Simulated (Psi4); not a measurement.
# AlF2 (SMILES [F][Al][F]): UPBE0/6-31G(d) (spherical functions, sweep point 4)

Aim: the vertical electron affinity of AlF2 at UPBE0/6-31G* (spherical functions, sweep point 4), from 2 runs. 

The results are computed with Psi4 1.11.

## 1. The molecule

AlF2: 3 atoms, total charge 0, spin state doublet. As SMILES, `[F][Al][F]`. The shape is that of a PBE0-D4/def2-TZVP optimisation.

Bond lengths: F1–Al2 1.647 Å, Al2–F3 1.647 Å. Angles: F1–Al2–F3 119.7°.

## 2. A single-point energy at UPBE0/6-31G(d) (spherical functions, sweep point 4)

File calc.in:

```
memory 1600 MB

molecule {
  0 2
  F      0.533000    -1.361200     0.136400
  Al     0.388700     0.275400     0.245200
  F     -0.932500     1.021000    -0.394800
  units angstrom
  symmetry c1
}

set {
  basis 6-31G*
  reference uks
  puream true
  scf_type pk
  dft_radial_points 99
  dft_spherical_points 590
  maxiter 150
}

E, wfn = energy("pbe0", return_wfn=True)
```

Command:

```console
$ psi4 -n 1 calc.in calc.out
```

calc.out:

```text
Psi4 1.11 release

   => Loading Basis Set <=

    Name: 6-31G*
    Role: ORBITAL
    Keyword: BASIS

         ---------------------------------------------------------
                                   SCF
                              UKS Reference
                        1 Threads,   1525 MiB Core
         ---------------------------------------------------------

  ==> Geometry <==

    Molecular point group: c1
    Full point group: Cs

    Geometry (in Angstrom), charge = 0, multiplicity = 2:

       Center              X                  Y                   Z               Mass
    ------------   -----------------  -----------------  -----------------  -----------------
         F            0.481101511460    -1.383050572050    -0.000000000000    18.998403162730
         AL           0.407001921208     0.261828979991    -0.000000000000    26.981538530000
         F           -1.059125776173     1.011200967039     0.000000000000    18.998403162730

  Running in c1 symmetry.

  Rotational constants: A =      1.55996  B =      0.21896  C =      0.19201 [cm^-1]
  Rotational constants: A =  46766.27906  B =   6564.33868  C =   5756.34987 [MHz]
  Nuclear repulsion =   90.260752901983039

  Charge       = 0
  Multiplicity = 2
  Electrons    = 31
  Nalpha       = 16
  Nbeta        = 15

  ==> Algorithm <==

  SCF Algorithm Type is PK.
  DIIS enabled.
  MOM disabled.
  Fractional occupation disabled.
  Guess Type is SAD.
  Energy threshold   = 1.00e-06
  Density threshold  = 1.00e-06
  Integral threshold = 1.00e-12

  ==> Primary Basis <==

  Basis Set: 6-31G*
    Blend: 6-31G*
    Number of shells: 20
    Number of basis functions: 46
    Number of Cartesian functions: 49
    Spherical Harmonics?: true
    Max angular momentum: 2

  ==> DFT Potential <==

   => LibXC <=

    Version 7.1.2

   => Composite Functional: PBE0 <=

    PBE0 Hyb-GGA Exchange-Correlation Functional

    Deriv               =              1
    GGA                 =           TRUE
    Meta                =          FALSE

    Exchange Hybrid     =           TRUE
    MP2 Hybrid          =          FALSE

   => Exchange Functionals <=

    0.7500   Perdew, Burke & Ernzerhof

   => Exact (HF) Exchange <=

    0.2500               HF

   => Correlation Functionals <=

    1.0000   Perdew, Burke & Ernzerhof

   => LibXC Density Thresholds  <==

    XC_HYB_GGA_XC_PBEH:  1.00E-15

   => Molecular Quadrature <=

    Radial Scheme          =       TREUTLER
    Pruning Scheme         =           NONE
    Nuclear Scheme         =       TREUTLER

    Blocking Scheme        =         OCTREE
    BS radius alpha        =              1
    Pruning alpha          =              1
    Radial Points          =             99
    Spherical Points       =            590
    Total Points           =         168949
    Total Blocks           =           1318
    Max Points             =            256
    Max Functions          =             45
    Weights Tolerance      =       1.00E-15

  ==> Integral Setup <==

  Using in-core PK algorithm.
   Calculation information:
      Number of atoms:                   3
      Number of AO shells:              20
      Number of primitives:             57
      Number of atomic orbitals:        49
      Number of basis functions:        46

      Integral cutoff                 1.00e-12
      Number of threads:                 1

  Performing in-core PK
  Using 1169642 doubles for integral storage.
  We computed 20601 shell quartets total.
  Whereas there are 22155 unique shell quartets.

  ==> DiskJK: Disk-Based J/K Matrices <==

    J tasked:                  Yes
    K tasked:                  Yes
    wK tasked:                  No
    Memory [MiB]:              952
    Schwarz Cutoff:          1E-12

  Cached 100.0% of DFT collocation blocks in 0.187 [GiB].

  Minimum eigenvalue in the overlap matrix is 2.6148212721E-02.
  Reciprocal condition number of the overlap matrix is 8.8826095369E-03.
    Using symmetric orthogonalization.

  ==> Pre-Iterations <==

  SCF Guess: Superposition of Atomic Densities via on-the-fly atomic UHF (no occupation information).

   -------------------------
    Irrep   Nso     Nmo
   -------------------------
     A         46      46
   -------------------------
    Total      46      46
   -------------------------

  ==> Iterations <==

                        Total Energy        Delta E     RMS |[F,P]|

   @UKS iter SAD:  -441.17219047233334   -4.41172e+02   0.00000e+00
   @UKS iter   1:  -441.75569689994654   -5.83506e-01   1.33330e-02 ADIIS/DIIS
   @UKS iter   2:  -441.50431935062517    2.51378e-01   2.31274e-02 ADIIS/DIIS
   @UKS iter   3:  -441.88570929274789   -3.81390e-01   8.35893e-04 ADIIS/DIIS
   @UKS iter   4:  -441.88624613855819   -5.36846e-04   1.42039e-04 ADIIS/DIIS
   @UKS iter   5:  -441.88627369981498   -2.75613e-05   1.68487e-05 DIIS
   @UKS iter   6:  -441.88627464528770   -9.45473e-07   6.81855e-06 DIIS
   @UKS iter   7:  -441.88627471070680   -6.54191e-08   8.50026e-07 DIIS
  Energy and wave function converged.

  ==> Post-Iterations <==

   Electrons on quadrature grid:
      Nalpha   =   16.0000033864 ; deviation = 3.386e-06
      Nbeta    =   15.0000034246 ; deviation = 3.425e-06
      Ntotal   =   31.0000068111 ; deviation = 6.811e-06

   @Spin Contamination Metric:   1.146281272E-03
   @S^2 Expected:                7.500000000E-01
   @S^2 Observed:                7.511462813E-01
   @S   Expected:                5.000000000E-01
   @S   Observed:                5.000000000E-01

    Orbital Energies [Eh]
    ---------------------

    Alpha Occupied:

       1A    -56.204306     2A    -24.746686     3A    -24.746659
       4A     -4.230166     5A     -2.761492     6A     -2.759007
       7A     -2.756661     8A     -1.178879     9A     -1.170997
      10A     -0.493858    11A     -0.456622    12A     -0.429569
      13A     -0.426960    14A     -0.410329    15A     -0.405718
      16A     -0.250916

    Alpha Virtual:

      17A     -0.041894    18A      0.040734    19A      0.044549
      20A      0.134335    21A      0.180106    22A      0.263305
      23A      0.280855    24A      0.465838    25A      0.487630
      26A      0.514587    27A      0.692773    28A      0.838963
      29A      1.277139    30A      1.286740    31A      1.331264
      32A      1.332711    33A      1.366676    34A      1.370785
      35A      1.756214    36A      1.785744    37A      1.848264
      38A      1.851205    39A      1.860068    40A      1.874937
      41A      1.904639    42A      2.007996    43A      2.058370
      44A      2.234224    45A      2.540408    46A      2.668124

    Beta Occupied:

       1A    -56.201274     2A    -24.744412     3A    -24.744385
       4A     -4.224472     5A     -2.757483     6A     -2.753525
       7A     -2.751758     8A     -1.173129     9A     -1.165250
      10A     -0.481924    11A     -0.444528    12A     -0.424709
      13A     -0.423133    14A     -0.409665    15A     -0.402913

    Beta Virtual:

      16A     -0.117297    17A     -0.004349    18A      0.058358
      19A      0.069026    20A      0.174926    21A      0.205983
      22A      0.280694    23A      0.314885    24A      0.504186
      25A      0.521574    26A      0.535403    27A      0.719524
      28A      0.855359    29A      1.282117    30A      1.289589
      31A      1.333564    32A      1.335465    33A      1.372047
      34A      1.377149    35A      1.760144    36A      1.788990
      37A      1.848279    38A      1.851189    39A      1.861626
      40A      1.876253    41A      1.910717    42A      2.010520
      43A      2.065060    44A      2.239827    45A      2.550762
      46A      2.677168

    Final Occupation by Irrep:
              A
    DOCC [    15 ]
    SOCC [     1 ]
    NA   [    16 ]
    NB   [    15 ]

  @UKS Final Energy:  -441.88627471070680

   => Energetics <=

    Nuclear Repulsion Energy =             90.2607529019830395
    One-Electron Energy =                -796.5728793863415831
    Two-Electron Energy =                 294.2466560207072916
    DFT Exchange-Correlation Energy =     -29.8208042470556158
    Empirical Dispersion Energy =           0.0000000000000000
    VV10 Nonlocal Energy =                  0.0000000000000000
    Total Energy =                       -441.8862747107068003

  UHF NO Occupations:
  HONO-2 :   14  A 1.9997814
  HONO-1 :   15  A 1.9997212
  HONO-0 :   16  A 1.0000000
  LUNO+0 :   17  A 0.0002788
  LUNO+1 :   18  A 0.0002186
  LUNO+2 :   19  A 0.0000391
  LUNO+3 :   20  A 0.0000192

Computation Completed

Properties will be evaluated at   0.000000,   0.000000,   0.000000 [a0]

Properties computed using the SCF density matrix

 Multipole Moments:

 ------------------------------------------------------------------------------------
     Multipole            Electronic (a.u.)      Nuclear  (a.u.)        Total (a.u.)
 ------------------------------------------------------------------------------------

 L = 1.  Multiply by 2.5417464519 to convert [e a0] to [Debye]
 Dipole X            :          0.4007894            0.1678201            0.5686096
 Dipole Y            :          0.2578023            0.1079606            0.3657630
 Dipole Z            :         -0.0000000           -0.0000000           -0.0000000
 Magnitude           :                                                    0.6760912

 ------------------------------------------------------------------------------------

	total time  =          8 seconds =       0.13 minutes

    Psi4 run time: 0:00:08.25
```

It took 11 s on 1 thread of Intel Xeon Platinum 8175M at 2.50GHz (Skylake/Cascade Lake), shared host; peak memory 0.41 GiB.

## 3. The singlet anion, same level

File job.inp:

```
memory 1600 MB

molecule mol {
  -1 1
  F      0.533000    -1.361200     0.136400
  Al     0.388700     0.275400     0.245200
  F     -0.932500     1.021000    -0.394800
  symmetry c1
}

set basis 6-31G*
set reference rks
set puream true
set scf_type pk
set dft_radial_points 99
set dft_spherical_points 590

E, wfn = energy('pbe0', return_wfn=True)
print_variables()
```

Command:

```console
$ psi4 -i job.inp -o job.out -n 1
```

job.out:

```text
Psi4 1.11 release

   => Loading Basis Set <=

    Name: 6-31G*
    Role: ORBITAL
    Keyword: BASIS

         ---------------------------------------------------------
                                   SCF
                              RKS Reference
                        1 Threads,   1525 MiB Core
         ---------------------------------------------------------

  ==> Geometry <==

    Molecular point group: c1
    Full point group: Cs

    Geometry (in Angstrom), charge = -1, multiplicity = 1:

       Center              X                  Y                   Z               Mass
    ------------   -----------------  -----------------  -----------------  -----------------
         F            0.481101511460    -1.383050572050    -0.000000000000    18.998403162730
         AL           0.407001921208     0.261828979991    -0.000000000000    26.981538530000
         F           -1.059125776173     1.011200967039     0.000000000000    18.998403162730

  Running in c1 symmetry.

  Rotational constants: A =      1.55996  B =      0.21896  C =      0.19201 [cm^-1]
  Rotational constants: A =  46766.27906  B =   6564.33868  C =   5756.34987 [MHz]
  Nuclear repulsion =   90.260752901983039

  Charge       = -1
  Multiplicity = 1
  Electrons    = 32
  Nalpha       = 16
  Nbeta        = 16

  ==> Algorithm <==

  SCF Algorithm Type is PK.
  DIIS enabled.
  MOM disabled.
  Fractional occupation disabled.
  Guess Type is SAD.
  Energy threshold   = 1.00e-06
  Density threshold  = 1.00e-06
  Integral threshold = 1.00e-12

  ==> Primary Basis <==

  Basis Set: 6-31G*
    Blend: 6-31G*
    Number of shells: 20
    Number of basis functions: 46
    Number of Cartesian functions: 49
    Spherical Harmonics?: true
    Max angular momentum: 2

  ==> DFT Potential <==

   => LibXC <=

    Version 7.1.2

   => Composite Functional: PBE0 <=

    PBE0 Hyb-GGA Exchange-Correlation Functional

    Deriv               =              1
    GGA                 =           TRUE
    Meta                =          FALSE

    Exchange Hybrid     =           TRUE
    MP2 Hybrid          =          FALSE

   => Exchange Functionals <=

    0.7500   Perdew, Burke & Ernzerhof

   => Exact (HF) Exchange <=

    0.2500               HF

   => Correlation Functionals <=

    1.0000   Perdew, Burke & Ernzerhof

   => LibXC Density Thresholds  <==

    XC_HYB_GGA_XC_PBEH:  1.00E-15

   => Molecular Quadrature <=

    Radial Scheme          =       TREUTLER
    Pruning Scheme         =           NONE
    Nuclear Scheme         =       TREUTLER

    Blocking Scheme        =         OCTREE
    BS radius alpha        =              1
    Pruning alpha          =              1
    Radial Points          =             99
    Spherical Points       =            590
    Total Points           =         168949
    Total Blocks           =           1318
    Max Points             =            256
    Max Functions          =             45
    Weights Tolerance      =       1.00E-15

  ==> Integral Setup <==

  Using in-core PK algorithm.
   Calculation information:
      Number of atoms:                   3
      Number of AO shells:              20
      Number of primitives:             57
      Number of atomic orbitals:        49
      Number of basis functions:        46

      Integral cutoff                 1.00e-12
      Number of threads:                 1

  Performing in-core PK
  Using 1169642 doubles for integral storage.
  We computed 20601 shell quartets total.
  Whereas there are 22155 unique shell quartets.

  ==> DiskJK: Disk-Based J/K Matrices <==

    J tasked:                  Yes
    K tasked:                  Yes
    wK tasked:                  No
    Memory [MiB]:              952
    Schwarz Cutoff:          1E-12

  Cached 100.0% of DFT collocation blocks in 0.187 [GiB].

  Minimum eigenvalue in the overlap matrix is 2.6148212721E-02.
  Reciprocal condition number of the overlap matrix is 8.8826095369E-03.
    Using symmetric orthogonalization.

  ==> Pre-Iterations <==

  SCF Guess: Superposition of Atomic Densities via on-the-fly atomic UHF (no occupation information).

   -------------------------
    Irrep   Nso     Nmo
   -------------------------
     A         46      46
   -------------------------
    Total      46      46
   -------------------------

  ==> Iterations <==

                        Total Energy        Delta E     RMS |[F,P]|

   @RKS iter SAD:  -441.17219047233334   -4.41172e+02   0.00000e+00
   @RKS iter   1:  -441.76537491208006   -5.93184e-01   1.43955e-02 DIIS/ADIIS
   @RKS iter   2:  -441.60661111497654    1.58764e-01   2.17673e-02 DIIS/ADIIS
   @RKS iter   3:  -441.92785359354576   -3.21242e-01   1.10347e-03 DIIS/ADIIS
   @RKS iter   4:  -441.92928307206756   -1.42948e-03   1.62165e-04 DIIS/ADIIS
   @RKS iter   5:  -441.92930744140887   -2.43693e-05   2.15082e-05 DIIS
   @RKS iter   6:  -441.92930789516890   -4.53760e-07   2.47645e-06 DIIS
   @RKS iter   7:  -441.92930790614207   -1.09732e-08   5.93745e-07 DIIS
  Energy and wave function converged.

  ==> Post-Iterations <==

   Electrons on quadrature grid:
      Ntotal   =   32.0000066945 ; deviation = 6.695e-06

    Orbital Energies [Eh]
    ---------------------

    Doubly Occupied:

       1A    -55.905318     2A    -24.507460     3A    -24.507450
       4A     -3.933533     5A     -2.464123     6A     -2.462197
       7A     -2.460817     8A     -0.942656     9A     -0.935177
      10A     -0.255759    11A     -0.221205    12A     -0.196614
      13A     -0.196488    14A     -0.180139    15A     -0.175126
      16A      0.033592

    Virtual:

      17A      0.183597    18A      0.233899    19A      0.246196
      20A      0.371221    21A      0.409294    22A      0.497095
      23A      0.546979    24A      0.747625    25A      0.763815
      26A      0.789249    27A      0.973637    28A      1.099524
      29A      1.497676    30A      1.505050    31A      1.548370
      32A      1.549155    33A      1.574696    34A      1.579268
      35A      1.981902    36A      2.008705    37A      2.071097
      38A      2.074020    39A      2.085945    40A      2.099871
      41A      2.139614    42A      2.236759    43A      2.294653
      44A      2.468447    45A      2.789238    46A      2.911223

    Final Occupation by Irrep:
              A
    DOCC [    16 ]
    NA   [    16 ]
    NB   [    16 ]

  @RKS Final Energy:  -441.92930790614207

   => Energetics <=

    Nuclear Repulsion Energy =             90.2607529019830395
    One-Electron Energy =                -804.4446239517826598
    Two-Electron Energy =                 302.2531369891349868
    DFT Exchange-Correlation Energy =     -29.9985738454774697
    Empirical Dispersion Energy =           0.0000000000000000
    VV10 Nonlocal Energy =                  0.0000000000000000
    Total Energy =                       -441.9293079061420713

Computation Completed

Properties will be evaluated at   0.000000,   0.000000,   0.000000 [a0]

Properties computed using the SCF density matrix

 Multipole Moments:

 ------------------------------------------------------------------------------------
     Multipole            Electronic (a.u.)      Nuclear  (a.u.)        Total (a.u.)
 ------------------------------------------------------------------------------------

 L = 1.  Multiply by 2.5417464519 to convert [e a0] to [Debye]
 Dipole X            :         -1.2175111            0.1678201           -1.0496909
 Dipole Y            :         -0.7832312            0.1079606           -0.6752706
 Dipole Z            :         -0.0000000           -0.0000000           -0.0000000
 Magnitude           :                                                    1.2481352

 ------------------------------------------------------------------------------------

	total time  =          6 seconds =       0.10 minutes

  Variable Map:
  ----------------------------------------------------------------------------
  "CURRENT ENERGY"              =>    -441.929307906142
  "CURRENT REFERENCE ENERGY"    =>    -441.929307906142
  "DD SOLVATION ENERGY"         =>       0.000000000000
  "DFT FUNCTIONAL TOTAL ENERGY" =>    -441.929307906142
  "DFT TOTAL ENERGY"            =>    -441.929307906142
  "DFT VV10 ENERGY"             =>       0.000000000000
  "DFT XC ENERGY"               =>     -29.998573845477
  "GRID ELECTRONS ALPHA"        =>      16.000003347265
  "GRID ELECTRONS BETA"         =>      16.000003347265
  "GRID ELECTRONS TOTAL"        =>      32.000006694529
  "NUCLEAR REPULSION ENERGY"    =>      90.260752901983
  "ONE-ELECTRON ENERGY"         =>    -804.444623951783
  "PCM POLARIZATION ENERGY"     =>       0.000000000000
  "PE ENERGY"                   =>       0.000000000000
  "SCF ITERATION ENERGY"        =>    -441.929307906142
  "SCF ITERATIONS"              =>       7.000000000000
  "SCF TOTAL ENERGY"            =>    -441.929307906142
  "TWO-ELECTRON ENERGY"         =>     302.253136989135
  "XC GRID RADIAL POINTS"       =>      99.000000000000
  "XC GRID SPHERICAL POINTS"    =>     590.000000000000
  "XC GRID TOTAL POINTS"        =>  168949.000000000000

  Array Variable Map:
  ----------------------------------------------------------------------------
  "CURRENT DIPOLE"              =>      -1.049690926041 ... -0.000000000000 1 by 3
  "SCF DIPOLE"                  =>      -1.049690926041 ... -0.000000000000 1 by 3
  "SCF TOTAL ENERGIES"          =>    -441.172190472333 ... -441.929307906142 1 by 8

    Psi4 run time: 0:00:05.91
```

Wall time 8.4 s (1 thread of Intel Xeon Platinum 8175M at 2.50GHz (Skylake/Cascade Lake), shared host); peak memory 0.41 GiB.

## 4. Outcome

At UPBE0/6-31G* (spherical functions, sweep point 4):

| quantity | value |
| --- | --- |
| doublet AlF2: total energy | -441.88627 Eh |
| doublet AlF2: dipole moment | 1.72 D |
| doublet AlF2: HOMO energy (highest over α and β) | -6.83 eV |
| doublet AlF2: LUMO energy (lowest over α and β) | -3.19 eV |
| doublet AlF2: ⟨S²⟩ | 0.751 |
| singlet anion: total energy | -441.92931 Eh |
| singlet anion: HOMO energy | 0.91 eV |
| singlet anion: LUMO energy | 5.00 eV |
| singlet anion: HOMO–LUMO gap (to an unbound level, set by the basis) | 4.08 eV |
| vertical electron affinity (to the singlet anion) | 1.171 eV |

What this shows: At fixed nuclei the extra electron is bound by 1.17 eV (113 kJ/mol). The basis has no diffuse functions, so the error can be as large as this value. The HOMO (singlet anion) lies at positive energy, 0.91 eV; only total energies tell whether the electron is bound.
